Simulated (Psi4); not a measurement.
**r2SCAN/aug-cc-pVDZ run of CH5BF− (SMILES [BH3-]CF)**

What is the energy change on altering one bond length of CH5BF− at r2SCAN/aug-cc-pVDZ? 

The results are computed with Psi4 1.11.

4 further runs of the same task are left out: 4 set aside as unsound or not needed.

## 1. Starting point

CH5BF− has 8 atoms, charge -1, and is taken as a singlet. SMILES: `[BH3-]CF`. The coordinates come from a GFN2-xTB relaxation.

Bond lengths: B1–C2 1.647 Å, C2–F3 1.416 Å, B1–H4 1.217 Å, B1–H5 1.217 Å, B1–H6 1.226 Å, C2–H7 1.100 Å, C2–H8 1.101 Å. Some angles: B1–C2–F3 115.9°, B1–C2–H7 112.4°, B1–C2–H8 112.5°, F3–C2–H7 103.9°, F3–C2–H8 103.9°, C2–B1–H4 110.7°, C2–B1–H5 110.6°, C2–B1–H6 105.8°, H7–C2–H8 107.3°, H4–B1–H5 110.4°.

## 2. Energy and forces at r2SCAN/aug-cc-pVDZ

File job.in:

```
memory 1600 mb

molecule {
  -1 1
  B     -0.551780     0.539550    -0.373100
  C      0.485140    -0.493460     0.382030
  F      1.540350    -1.002140    -0.412970
  H     -1.114370    -0.016270    -1.298200
  H      0.038640     1.528210    -0.767380
  H     -1.377000     0.863650     0.473950
  H      0.998440    -0.024140     1.234850
  H     -0.019400    -1.395390     0.760820
  units angstrom
  symmetry c1
  no_reorient
  no_com
}

set basis aug-cc-pVDZ
set puream true
set e_convergence 1e-09
set d_convergence 1e-08
set scf_type pk
set dft_radial_points 99
set dft_spherical_points 590

e, wfn = gradient('r2scan', return_wfn=True)
oeprop(wfn, 'LOWDIN_CHARGES', 'MAYER_INDICES', 'DIPOLE')
```

The run is started by

```sh
$ psi4 -i job.in -o job.out -n 1
```

job.out:

```text
[...]
  Running in c1 symmetry.
[...]
  Nuclear repulsion =   69.147873280616494
[...]
  Multiplicity = 1
[...]
  Nalpha       = 13
  Nbeta        = 13
[...]
    Number of basis functions: 114
[...]
   @RKS iter   1:  -165.29113457111504   -3.08464e-01   7.29836e-03 DIIS/ADIIS
[...]
   @RKS iter  12:  -165.74751116497802   -1.42961e-11   6.38159e-09 DIIS
[...]
    Orbital Energies [Eh]
    ---------------------
    Doubly Occupied:
       1A    -24.291777     2A     -9.888883     3A     -6.342515
       4A     -0.943917     5A     -0.443096     6A     -0.258013
       7A     -0.239917     8A     -0.233787     9A     -0.165463
      10A     -0.108866    11A     -0.055438    12A     -0.043381
      13A     -0.040784
[...]
  @RKS Final Energy:  -165.74751116497802
   => Energetics <=
    Nuclear Repulsion Energy =             69.1478732806164942
    One-Electron Energy =                -369.4146199510282713
    Two-Electron Energy =                 156.4318276058522770
    DFT Exchange-Correlation Energy =     -21.9125921004185464
    Empirical Dispersion Energy =           0.0000000000000000
    VV10 Nonlocal Energy =                  0.0000000000000000
    Total Energy =                       -165.7475111649780217
[...]
  -Total Gradient:
     Atom            X                  Y                   Z
    ------   -----------------  -----------------  -----------------
       1       -0.011796460216     0.011304902812    -0.007093172975
       2        0.021326576800    -0.014102980602    -0.004931671239
       3       -0.017580410756     0.007331941265     0.016578364281
       4        0.005079610540     0.004928459308     0.007877255499
       5       -0.005057447944    -0.008687006486     0.003118110363
       6        0.005621891630    -0.002112071518    -0.006144483321
       7       -0.001334885411    -0.002756975143    -0.005923372867
       8        0.003830970954     0.004020123121    -0.003462034601
[...]
 Multipole Moments:
 ------------------------------------------------------------------------------------
     Multipole            Electronic (a.u.)      Nuclear  (a.u.)        Total (a.u.)
 ------------------------------------------------------------------------------------
 L = 1.  Multiply by 2.5417464519 to convert [e a0] to [Debye]
 Dipole X            :        -23.4794978           23.6998112            0.2203134
 Dipole Y            :         15.2580809          -15.7342566           -0.4761756
 Dipole Z            :          6.3559255           -5.4537685            0.9021570
 Magnitude           :                                                    1.0436323
[...]
```

It took 48 s on 1 thread of Intel Xeon 6975P-C (Granite Rapids), shared host; peak memory 0.69 GiB.

## 3. The distorted shape: the energy at r2SCAN/aug-cc-pVDZ

File ch5bf.in:

```
memory 1600 mb

molecule {
  -1 1
  B
  C 1 1.646977
  F 2 1.415715 1 115.92302
  H 1 1.217068 2 110.67647 3 61.55857
  H 1 1.217169 4 110.42337 2 122.86533
  H 1 2.2071 4 109.55424 5 120.8113
  H 2 1.100473 3 103.93113 1 -123.88941
  H 2 1.100691 7 107.25196 3 109.66241
  units angstrom
  symmetry c1
}

set puream true
set e_convergence 1e-09
set d_convergence 1e-08
set scf_type pk
set dft_radial_points 99
set dft_spherical_points 590

energy_value, wavefunction = energy("r2scan/aug-cc-pVDZ", return_wfn=True)
oeprop(wavefunction, "MAYER_INDICES", "DIPOLE", "MULLIKEN_CHARGES")
print_variables()
```

The run is started by

```sh
$ psi4 -i ch5bf.in -o ch5bf.out -n 1
```

ch5bf.out:

```text
[...]
  Running in c1 symmetry.
[...]
  Nuclear repulsion =   67.344395769766678
[...]
  Multiplicity = 1
[...]
  Nalpha       = 13
  Nbeta        = 13
[...]
    Number of basis functions: 114
[...]
   @RKS iter   1:  -165.06887077892949   -2.05072e-01   7.89886e-03 ADIIS/DIIS
[...]
   @RKS iter  13:  -165.67168695453390   -1.96678e-11   4.65115e-09 DIIS
[...]
    Orbital Energies [Eh]
    ---------------------
    Doubly Occupied:
       1A    -24.321566     2A     -9.917345     3A     -6.434678
       4A     -0.972565     5A     -0.469545     6A     -0.280004
       7A     -0.267511     8A     -0.259839     9A     -0.189736
      10A     -0.136300    11A     -0.081124    12A     -0.078153
      13A     -0.018611
[...]
  @RKS Final Energy:  -165.67168695453390
   => Energetics <=
    Nuclear Repulsion Energy =             67.3443957697666775
    One-Electron Energy =                -365.0038497167994933
    Two-Electron Energy =                 153.7558745454751943
    DFT Exchange-Correlation Energy =     -21.7681075529762644
    Empirical Dispersion Energy =           0.0000000000000000
    VV10 Nonlocal Energy =                  0.0000000000000000
    Total Energy =                       -165.6716869545338966
[...]
 Multipole Moments:
 ------------------------------------------------------------------------------------
     Multipole            Electronic (a.u.)      Nuclear  (a.u.)        Total (a.u.)
 ------------------------------------------------------------------------------------
 L = 1.  Multiply by 2.5417464519 to convert [e a0] to [Debye]
 Dipole X            :         -0.0074057            0.0034241           -0.0039817
 Dipole Y            :         -6.1621786            4.4175136           -1.7446651
 Dipole Z            :          5.9006488           -3.5154082            2.3852407
 Magnitude           :                                                    2.9552064
[...]
  Mulliken Charges: (a.u.)
   Center  Symbol    Alpha    Beta     Spin     Total
       1     B     3.28725  3.28725  0.00000 -1.57450
       2     C     2.59193  2.59193  0.00000  0.81614
       3     F     4.76490  4.76490  0.00000 -0.52980
       4     H     0.17735  0.17735  0.00000  0.64531
       5     H     0.17737  0.17737  0.00000  0.64526
       6     H     0.68925  0.68925  0.00000 -0.37849
       7     H     0.65594  0.65594  0.00000 -0.31188
       8     H     0.65601  0.65601  0.00000 -0.31203
   Total alpha = 13.00000, Total beta = 13.00000, Total charge = -1.00000
[...]
```

It took 43 s on 1 thread of Intel Xeon 6975P-C (Granite Rapids), shared host; peak memory 0.69 GiB.

## 4. Results

Level: r2SCAN/aug-cc-pVDZ.

```
                                                              quantity          value
                                             first shape: total energy  -165.74751 Eh
                                              first shape: HOMO energy       -1.11 eV
                                              first shape: LUMO energy        3.66 eV
    first shape: HOMO–LUMO gap (to an unbound level, set by the basis)        4.77 eV
                                 first shape: largest force on an atom     1.339 eV/Å
                                         distorted shape: total energy  -165.67169 Eh
                                          distorted shape: HOMO energy       -0.51 eV
                                          distorted shape: LUMO energy        3.31 eV
distorted shape: HOMO–LUMO gap (to an unbound level, set by the basis)        3.81 eV
     energy change with the B1–H6 bond stretched from 1.226 to 2.207 Å       2.063 eV
```

**Reading.** With the B1–H6 bond stretched from 1.226 to 2.207 Å the energy rises by 2.06 eV (199 kJ/mol). The first shape isn't relaxed at this level, so the change isn't measured from a minimum. The largest force (first shape) is 1.34 eV/Å: the shape isn't a stationary point for this species at this level. Mulliken charges (distorted shape) run from -1.57 on B1 to +0.82 on C2; in a basis this large or diffuse they mean little.
